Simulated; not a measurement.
hcp Be

The numbers are results of PBE (plane waves, PAW), not measurements.

Numerical settings: plane-wave cutoff 500 eV, 5×5×5 k mesh, Fermi–Dirac smearing 0.1 eV, cell of 36 sites, scalar-relativistic PAW data made under PBE.

Cell: relaxed at this level.

For hcp Be, the vacancy formation energy is 1.00 eV and the vacancy formation energy before relaxation comes out as 1.02 eV.

Note: energies are extrapolated to zero smearing, and mesh and cell size move such values by some hundredths of an eV or more.

The computed numbers hold no vibrational or temperature effects.

It cost around 2.0 core-minutes (rough) of CPU time.

The program is an electronic-structure code.
